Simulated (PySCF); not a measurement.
# C₄H₆F₂: spin-spin couplings at several levels of theory, part 3 of 4

PySCF 2.14.0. Atoms count from 0.

## 8. J couplings: CAM-B3LYP/pcJ-1

The job: settings as JSON, then the geometry in Å.

```
{"job": {"kind": "j", "xc": "CAM-B3LYP", "basis": "pcJ-1"}, "charge": 0, "multiplicity": 1}
F     -1.057108    -1.895783     0.558780
C     -0.590515    -0.853532    -0.174473
C      0.913898    -0.580229    -0.184840
C      0.555424     0.922311    -0.201121
C     -0.816488     0.559136     0.381437
F     -0.766149     0.543631     1.750724
H     -0.993521    -0.925485    -1.200182
H      1.346237    -0.867562     0.783967
H      1.518852    -1.000324    -1.000331
H      1.156885     1.600590     0.419240
H      0.474834     1.335312    -1.217239
H     -1.711821     1.122538     0.072528
```

With the program's defaults for keys left out, this is: CAM-B3LYP/pcJ-1 indirect spin-spin coupling, non-relativistic, gas phase.

The program printed:

```text
coarse grid: 10240 points
cycle   1  E = -355.4238902062  dE =  8.818e-01  |g| = 6.920e-01  |ddm| = 2.691e+00
cycle   2  E = -355.3923055795  dE =  3.158e-02  |g| = 8.940e-01  |ddm| = 9.888e-01
cycle   3  E = -355.5029479660  dE = -1.106e-01  |g| = 5.319e-02  |ddm| = 5.629e-01
cycle   4  E = -355.5033407576  dE = -3.928e-04  |g| = 2.684e-02  |ddm| = 4.571e-02
cycle   5  E = -355.5034971490  dE = -1.564e-04  |g| = 5.625e-03  |ddm| = 2.561e-02
cycle   6  E = -355.5035046137  dE = -7.465e-06  |g| = 5.709e-04  |ddm| = 4.596e-03
final grid: 100272 points
cycle   7  E = -355.5583898844  dE = -1.403e-04  |g| = 5.664e-03  |ddm| = 1.302e-02
cycle   8  E = -355.5583876443  dE =  2.240e-06  |g| = 6.813e-03  |ddm| = 7.606e-03
cycle   9  E = -355.5583949225  dE = -7.278e-06  |g| = 4.772e-04  |ddm| = 4.207e-03
cycle  10  E = -355.5583949416  dE = -1.905e-08  |g| = 2.679e-04  |ddm| = 4.464e-04
cycle  11  E = -355.5583949560  dE = -1.443e-08  |g| = 1.695e-05  |ddm| = 1.855e-04
cycle  12  E = -355.5583949561  dE = -7.253e-11  |g| = 1.018e-05  |ddm| = 2.657e-05
converged SCF energy = -355.5583949561

Indirect spin-spin couplings (Hz)
  i      j    bonds     total        FC       PSO       DSO        SD
  0 F    1 C    1   -277.550  -308.997    13.462     0.914    17.070
  0 F    2 C    2     21.328    16.587     1.978    -0.089     2.853
  0 F    3 C    3     13.983    16.843    -2.547    -0.370     0.056
  0 F    4 C    2     18.736    14.963     0.485    -0.007     3.296
  0 F    5 F    3      5.703    -5.517     7.183     0.106     3.930
  0 F    6 H    2     56.900    53.127     8.039    -1.054    -3.212
  0 F    7 H    3     16.597    15.492     1.406     0.188    -0.489
  0 F    8 H    3      1.992     0.842     2.156    -1.136     0.130
  0 F    9 H    4     12.804    13.627     0.928    -1.572    -0.180
  0 F   10 H    4     -3.819    -2.563     0.274    -1.626     0.095
  0 F   11 H    3     -0.789    -1.583     1.718    -1.107     0.182
  1 C    2 C    1     33.274    33.148    -0.163     0.290         -
  1 C    3 C    2     -3.151    -3.256     0.002     0.103         -
  1 C    4 C    1     36.255    35.803     0.108     0.345         -
  1 C    5 F    2     18.837    17.603    -0.860     0.082     2.011
  1 C    6 H    1    154.804   154.064    -0.587     1.327         -
  1 C    7 H    2     -7.938    -8.088     0.078     0.072         -
  1 C    8 H    2     -2.771    -2.756     0.058    -0.074         -
  1 C    9 H    3     17.290    17.341     0.363    -0.414         -
  1 C   10 H    3      0.648     0.569     0.070     0.010         -
  1 C   11 H    2      0.107     0.068     0.082    -0.042         -
  2 C    3 C    1     28.739    27.866     0.647     0.225         -
  2 C    4 C    2     -7.526    -7.427    -0.182     0.082         -
  2 C    5 F    3     -1.085    -1.166     0.338    -0.049    -0.208
  2 C    6 H    2     -1.613    -1.612     0.072    -0.073         -
  2 C    7 H    1    140.000   138.466     0.570     0.964         -
  2 C    8 H    1    146.193   144.725     0.606     0.862         -
  2 C    9 H    2     -1.778    -1.924     0.334    -0.188         -
  2 C   10 H    2     -3.950    -4.130     0.322    -0.142         -
  2 C   11 H    3     10.458    10.550     0.425    -0.517         -
  3 C    4 C    1     31.742    31.585    -0.123     0.280         -
  3 C    5 F    2     21.997    18.882     1.853    -0.019     1.281
  3 C    6 H    3      0.508     0.452     0.112    -0.056         -
  3 C    7 H    2     -5.469    -5.652     0.260    -0.076         -
  3 C    8 H    2     -1.672    -1.825     0.379    -0.226         -
  3 C    9 H    1    148.867   147.447     0.520     0.899         -
  3 C   10 H    1    135.939   134.240     0.813     0.885         -
  3 C   11 H    2      1.337     1.380     0.158    -0.201         -
  4 C    5 F    1   -239.717  -284.201    23.019     0.923    20.543
  4 C    6 H    2      3.329     3.215     0.005     0.110         -
  4 C    7 H    3      1.519     1.674    -0.125    -0.030         -
  4 C    8 H    3     13.408    13.557     0.291    -0.439         -
  4 C    9 H    2     -5.651    -5.818     0.225    -0.058         -
  4 C   10 H    2      0.773     0.641     0.108     0.023         -
  4 C   11 H    1    168.986   168.456    -0.729     1.259         -
  5 F    6 H    3     16.018    17.067     1.198    -1.991    -0.256
  5 F    7 H    4      0.569     0.144    -0.071     0.685    -0.189
  5 F    8 H    4     -1.769    -1.914     2.097    -1.738    -0.214
  5 F    9 H    3     25.026    24.120     0.987     0.209    -0.290
  5 F   10 H    3     28.760    29.320     1.674    -1.931    -0.303
  5 F   11 H    2     63.338    58.954     8.875    -0.997    -3.493
  6 H    7 H    3     10.054    10.143     2.548    -2.637         -
  6 H    8 H    3      7.978     8.019    -0.055     0.014         -
  6 H    9 H    4     -1.529    -1.448     2.060    -2.141         -
  6 H   10 H    4      1.004     1.013    -0.660     0.651         -
  6 H   11 H    3      4.512     4.472    -0.178     0.219         -
  7 H    8 H    2    -12.177   -12.335     2.322    -2.164         -
  7 H    9 H    3     11.799    11.819    -0.124     0.104         -
  7 H   10 H    3     12.910    12.955     2.536    -2.582         -
  7 H   11 H    4     -0.998    -0.825     2.153    -2.326         -
  8 H    9 H    3      1.848     1.930     1.599    -1.681         -
  8 H   10 H    3      8.492     8.555     0.170    -0.232         -
  8 H   11 H    4      4.510     4.617     1.863    -1.970         -
  9 H   10 H    2    -14.677   -14.824     2.369    -2.222         -
  9 H   11 H    3      0.043     0.133     1.499    -1.589         -
 10 H   11 H    3      4.565     4.598     0.004    -0.037         -
```

Wall time 59 s (1 thread of Arm Neoverse V1, shared host); peak memory 1 GiB.

Key values: J(F0,C1) -258.6 Hz, J(C1,H6) 161.9 Hz, J(C2,H7) 144.4 Hz (means over like pairs).

## 9. Spin-spin couplings: BHandHLYP/pcJ-1

Settings changed since step 8:

```diff
@@ -1,2 +1,2 @@
-{"job": {"kind": "j", "xc": "CAM-B3LYP", "basis": "pcJ-1"}, "charge": 0, "multiplicity": 1}
+{"job": {"kind": "j", "xc": "BHandHLYP", "basis": "pcJ-1"}, "charge": 0, "multiplicity": 1}
 F     -1.057108    -1.895783     0.558780
```

Method: BHandHLYP/pcJ-1 indirect spin-spin coupling, non-relativistic, gas phase.

The program printed:

```text
coarse grid: 10240 points
cycle   1  E = -355.3984805815  dE =  8.931e-01  |g| = 6.620e-01  |ddm| = 2.674e+00
cycle   2  E = -355.3957854691  dE =  2.695e-03  |g| = 7.465e-01  |ddm| = 8.484e-01
cycle   3  E = -355.4756840286  dE = -7.990e-02  |g| = 4.963e-02  |ddm| = 4.836e-01
cycle   4  E = -355.4760772654  dE = -3.932e-04  |g| = 2.336e-02  |ddm| = 4.302e-02
cycle   5  E = -355.4761970884  dE = -1.198e-04  |g| = 5.490e-03  |ddm| = 2.361e-02
cycle   6  E = -355.4762042658  dE = -7.177e-06  |g| = 4.958e-04  |ddm| = 4.313e-03
final grid: 100272 points
cycle   7  E = -355.5118216866  dE = -6.338e-05  |g| = 4.214e-03  |ddm| = 1.175e-02
cycle   8  E = -355.5118210976  dE =  5.890e-07  |g| = 4.729e-03  |ddm| = 5.739e-03
cycle   9  E = -355.5118248442  dE = -3.747e-06  |g| = 2.539e-04  |ddm| = 3.014e-03
cycle  10  E = -355.5118248502  dE = -5.970e-09  |g| = 1.654e-04  |ddm| = 2.663e-04
cycle  11  E = -355.5118248557  dE = -5.460e-09  |g| = 1.045e-05  |ddm| = 1.178e-04
cycle  12  E = -355.5118248557  dE = -3.104e-11  |g| = 5.148e-06  |ddm| = 1.695e-05
converged SCF energy = -355.5118248557

Indirect spin-spin couplings (Hz)
  i      j    bonds     total        FC       PSO       DSO        SD
  0 F    1 C    1   -253.462  -284.188    12.940     0.914    16.872
  0 F    2 C    2     28.001    23.430     1.843    -0.089     2.817
  0 F    3 C    3     14.814    17.629    -2.486    -0.369     0.040
  0 F    4 C    2     25.490    21.752     0.534    -0.007     3.211
  0 F    5 F    3      7.862    -2.906     6.584     0.104     4.079
  0 F    6 H    2     63.541    60.059     7.909    -1.061    -3.366
  0 F    7 H    3     15.776    14.800     1.349     0.185    -0.559
  0 F    8 H    3      1.488     0.383     2.124    -1.138     0.120
  0 F    9 H    4     14.490    15.310     0.942    -1.573    -0.190
  0 F   10 H    4     -3.721    -2.523     0.317    -1.626     0.111
  0 F   11 H    3     -1.421    -2.164     1.704    -1.110     0.149
  1 C    2 C    1     43.593    43.482    -0.179     0.289         -
  1 C    3 C    2     -6.105    -6.206    -0.002     0.103         -
  1 C    4 C    1     47.825    47.393     0.088     0.344         -
  1 C    5 F    2     24.132    22.939    -0.726     0.082     1.838
  1 C    6 H    1    168.990   168.241    -0.566     1.315         -
  1 C    7 H    2    -10.044   -10.192     0.077     0.071         -
  1 C    8 H    2     -4.338    -4.329     0.067    -0.076         -
  1 C    9 H    3     18.090    18.142     0.363    -0.414         -
  1 C   10 H    3      1.045     0.974     0.062     0.009         -
  1 C   11 H    2     -1.046    -1.087     0.085    -0.044         -
  2 C    3 C    1     37.438    36.649     0.564     0.225         -
  2 C    4 C    2     -9.935    -9.837    -0.180     0.082         -
  2 C    5 F    3     -1.664    -1.767     0.367    -0.049    -0.216
  2 C    6 H    2     -3.161    -3.162     0.077    -0.075         -
  2 C    7 H    1    152.982   151.490     0.536     0.956         -
  2 C    8 H    1    159.406   157.980     0.572     0.853         -
  2 C    9 H    2     -3.269    -3.409     0.330    -0.190         -
  2 C   10 H    2     -5.551    -5.725     0.317    -0.143         -
  2 C   11 H    3     11.144    11.235     0.426    -0.518         -
  3 C    4 C    1     41.426    41.276    -0.129     0.279         -
  3 C    5 F    2     27.646    24.809     1.654    -0.019     1.203
  3 C    6 H    3      0.789     0.736     0.110    -0.057         -
  3 C    7 H    2     -7.375    -7.552     0.256    -0.078         -
  3 C    8 H    2     -2.938    -3.084     0.373    -0.227         -
  3 C    9 H    1    162.018   160.637     0.491     0.890         -
  3 C   10 H    1    148.611   146.958     0.777     0.877         -
  3 C   11 H    2      0.374     0.412     0.165    -0.203         -
  4 C    5 F    1   -217.115  -260.556    22.134     0.924    20.383
  4 C    6 H    2      1.594     1.480     0.006     0.108         -
  4 C    7 H    3      1.892     2.045    -0.122    -0.030         -
  4 C    8 H    3     14.096    14.243     0.293    -0.440         -
  4 C    9 H    2     -7.376    -7.542     0.226    -0.060         -
  4 C   10 H    2     -1.040    -1.172     0.110     0.022         -
  4 C   11 H    1    183.641   183.095    -0.700     1.246         -
  5 F    6 H    3     18.081    19.132     1.239    -1.992    -0.298
  5 F    7 H    4      0.788     0.339    -0.050     0.684    -0.184
  5 F    8 H    4     -2.242    -2.395     2.098    -1.739    -0.205
  5 F    9 H    3     24.653    23.868     0.950     0.205    -0.370
  5 F   10 H    3     30.876    31.461     1.689    -1.933    -0.341
  5 F   11 H    2     69.151    65.086     8.732    -1.005    -3.661
  6 H    7 H    3     10.744    10.835     2.551    -2.643         -
  6 H    8 H    3      8.355     8.398    -0.049     0.006         -
  6 H    9 H    4     -1.732    -1.648     2.061    -2.145         -
  6 H   10 H    4      0.951     0.962    -0.658     0.647         -
  6 H   11 H    3      4.684     4.646    -0.173     0.210         -
  7 H    8 H    2    -14.879   -15.024     2.328    -2.182         -
  7 H    9 H    3     12.336    12.359    -0.119     0.096         -
  7 H   10 H    3     13.706    13.756     2.538    -2.587         -
  7 H   11 H    4     -1.084    -0.910     2.155    -2.330         -
  8 H    9 H    3      2.131     2.216     1.603    -1.687         -
  8 H   10 H    3      8.903     8.968     0.174    -0.240         -
  8 H   11 H    4      5.040     5.147     1.866    -1.973         -
  9 H   10 H    2    -17.505   -17.641     2.375    -2.240         -
  9 H   11 H    3      0.192     0.283     1.504    -1.595         -
 10 H   11 H    3      4.805     4.839     0.011    -0.045         -
```

It took 52 s on 1 thread of Arm Neoverse V1, shared host; peak memory 0.95 GiB.

Key values: J(F0,C1) -235.3 Hz, J(C1,H6) 176.3 Hz, J(C2,H7) 157.5 Hz (means over like pairs).

## 10. Spin-spin couplings: B3LYP/pcJ-0

Settings changed since step 9:

```diff
@@ -1,2 +1,2 @@
-{"job": {"kind": "j", "xc": "BHandHLYP", "basis": "pcJ-1"}, "charge": 0, "multiplicity": 1}
+{"job": {"kind": "j", "xc": "B3LYP", "basis": "pcJ-0"}, "charge": 0, "multiplicity": 1}
 F     -1.057108    -1.895783     0.558780
```

Method: B3LYP/pcJ-0 indirect spin-spin coupling, non-relativistic, gas phase.

The program printed:

```text
coarse grid: 10240 points
cycle   1  E = -354.9876849700  dE =  3.954e-01  |g| = 6.949e-01  |ddm| = 3.287e+00
cycle   2  E = -354.9193952587  dE =  6.829e-02  |g| = 9.899e-01  |ddm| = 1.353e+00
cycle   3  E = -355.0721201674  dE = -1.527e-01  |g| = 6.736e-02  |ddm| = 7.782e-01
cycle   4  E = -355.0728594891  dE = -7.393e-04  |g| = 4.092e-02  |ddm| = 1.076e-01
cycle   5  E = -355.0732578732  dE = -3.984e-04  |g| = 4.064e-03  |ddm| = 4.376e-02
cycle   6  E = -355.0732615406  dE = -3.667e-06  |g| = 1.202e-03  |ddm| = 5.613e-03
final grid: 100272 points
cycle   7  E = -355.0039832395  dE = -9.811e-05  |g| = 5.046e-03  |ddm| = 1.171e-02
cycle   8  E = -355.0039818275  dE =  1.412e-06  |g| = 4.610e-03  |ddm| = 7.739e-03
cycle   9  E = -355.0039862186  dE = -4.391e-06  |g| = 1.206e-03  |ddm| = 5.336e-03
cycle  10  E = -355.0039864518  dE = -2.332e-07  |g| = 3.171e-04  |ddm| = 1.021e-03
cycle  11  E = -355.0039864693  dE = -1.749e-08  |g| = 2.462e-05  |ddm| = 2.535e-04
cycle  12  E = -355.0039864694  dE = -1.094e-10  |g| = 1.012e-05  |ddm| = 3.196e-05
converged SCF energy = -355.0039864694

Indirect spin-spin couplings (Hz)
  i      j    bonds     total        FC       PSO       DSO        SD
  0 F    1 C    1   -367.262  -387.235     4.765     1.075    14.133
  0 F    2 C    2     13.448     7.690     2.767    -0.053     3.044
  0 F    3 C    3      8.701    11.171    -2.267    -0.343     0.140
  0 F    4 C    2     13.547     8.198     1.553     0.030     3.767
  0 F    5 F    3     17.588    -4.537    18.165     0.196     3.764
  0 F    6 H    2     38.237    34.304     7.566    -0.766    -2.867
  0 F    7 H    3     13.165    11.019     2.352     0.273    -0.479
  0 F    8 H    3      2.631     0.779     2.663    -1.034     0.222
  0 F    9 H    4      6.689     7.164     1.143    -1.503    -0.115
  0 F   10 H    4     -3.657    -3.384     1.178    -1.541     0.089
  0 F   11 H    3      0.843    -0.838     2.435    -1.002     0.247
  1 C    2 C    1     22.798    22.571    -0.070     0.297         -
  1 C    3 C    2     -0.538    -0.662     0.017     0.108         -
  1 C    4 C    1     22.717    22.204     0.161     0.352         -
  1 C    5 F    2     12.095     9.632    -0.019     0.118     2.363
  1 C    6 H    1    133.831   132.678    -0.274     1.428         -
  1 C    7 H    2     -6.716    -6.930     0.120     0.094         -
  1 C    8 H    2     -3.065    -3.021     0.010    -0.054         -
  1 C    9 H    3     15.831    16.042     0.186    -0.397         -
  1 C   10 H    3      0.596     0.585    -0.011     0.021         -
  1 C   11 H    2     -0.230    -0.231     0.019    -0.019         -
  2 C    3 C    1     21.414    20.539     0.642     0.233         -
  2 C    4 C    2     -4.403    -4.321    -0.170     0.088         -
  2 C    5 F    3      0.178    -0.075     0.526    -0.026    -0.245
  2 C    6 H    2     -1.208    -1.187     0.025    -0.046         -
  2 C    7 H    1    123.134   121.472     0.598     1.064         -
  2 C    8 H    1    127.625   125.985     0.681     0.960         -
  2 C    9 H    2     -2.439    -2.509     0.238    -0.168         -
  2 C   10 H    2     -3.551    -3.651     0.219    -0.119         -
  2 C   11 H    3     10.190    10.471     0.216    -0.496         -
  3 C    4 C    1     21.693    21.475    -0.070     0.288         -
  3 C    5 F    2     11.927     7.655     2.649     0.018     1.606
  3 C    6 H    3      0.617     0.622     0.034    -0.039         -
  3 C    7 H    2     -4.979    -5.117     0.192    -0.054         -
  3 C    8 H    2     -2.411    -2.476     0.268    -0.204         -
  3 C    9 H    1    129.959   128.348     0.616     0.995         -
  3 C   10 H    1    118.937   117.115     0.835     0.987         -
  3 C   11 H    2      0.540     0.640     0.075    -0.175         -
  4 C    5 F    1   -362.161  -396.708    15.781     1.081    17.685
  4 C    6 H    2      3.218     3.144    -0.060     0.134         -
  4 C    7 H    3      1.166     1.300    -0.119    -0.015         -
  4 C    8 H    3     13.219    13.518     0.122    -0.421         -
  4 C    9 H    2     -5.257    -5.414     0.194    -0.037         -
  4 C   10 H    2      0.694     0.650    -0.001     0.044         -
  4 C   11 H    1    144.560   143.567    -0.364     1.357         -
  5 F    6 H    3     18.194    18.033     2.178    -1.863    -0.153
  5 F    8 H    4     -0.344    -0.779     2.350    -1.663    -0.251
  5 F    9 H    3     16.535    14.588     1.892     0.286    -0.231
  5 F   10 H    3     25.034    24.593     2.409    -1.811    -0.157
  5 F   11 H    2     38.654    33.694     8.839    -0.718    -3.161
  6 H    7 H    3      9.394    10.290     1.636    -2.532         -
  6 H    8 H    3      7.114     7.189    -0.155     0.080         -
  6 H    9 H    4     -1.990    -1.277     1.359    -2.072         -
  6 H   10 H    4      0.863     0.700    -0.520     0.683         -
  6 H   11 H    3      3.776     3.707    -0.224     0.293         -
  7 H    8 H    2    -11.764   -11.153     1.323    -1.933         -
  7 H    9 H    3     10.920    10.968    -0.205     0.157         -
  7 H   10 H    3     11.711    12.561     1.637    -2.487         -
  7 H   11 H    4     -1.745    -0.859     1.373    -2.259         -
  8 H    9 H    3      1.301     1.916     0.992    -1.607         -
  8 H   10 H    3      7.694     7.901    -0.032    -0.175         -
  8 H   11 H    4      3.424     4.135     1.201    -1.912         -
  9 H   10 H    2    -13.880   -13.249     1.356    -1.988         -
  9 H   11 H    3     -0.356     0.241     0.910    -1.507         -
 10 H   11 H    3      4.091     4.191    -0.132     0.031         -
```

Wall time 9.6 s (1 thread of Arm Neoverse V1, shared host); peak memory 0.58 GiB.

Key values: J(F0,C1) -364.7 Hz, J(C1,H6) 139.2 Hz, J(C2,H7) 126.5 Hz (means over like pairs).

(Part 3 of 4 ends here.)
